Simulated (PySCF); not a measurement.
Donors bound to Ga(CH3)3. All species are isolated molecules in the gas phase. One relaxed conformer stands for each flexible species; it need not be the lowest. Strings in code marks are SMILES.

The numbers are results of PBE-D3(BJ)/def2-TZVP // PBE0-D3(BJ)/def2-SVP in PySCF 2.14.0, not measurements. All candidates: neutral, multiplicity 1. 

* **HOMO–LUMO gap**: 5.71 eV
* **HOMO**: -6.19 eV
* **dipole moment**: 1.13 D

Task: Say which member has these values.
A. `C#N`
B. [Ga(CH3)3(NH3)]
C. `S`
D. `N`

Result: C, `S`. The others give [Ga(CH3)3(NH3)]: 4.67 eV, -5.50 eV, 4.45 D; `C#N`: 8.07 eV, -8.99 eV, 2.94 D; `N`: 6.26 eV, -6.07 eV, 1.75 D
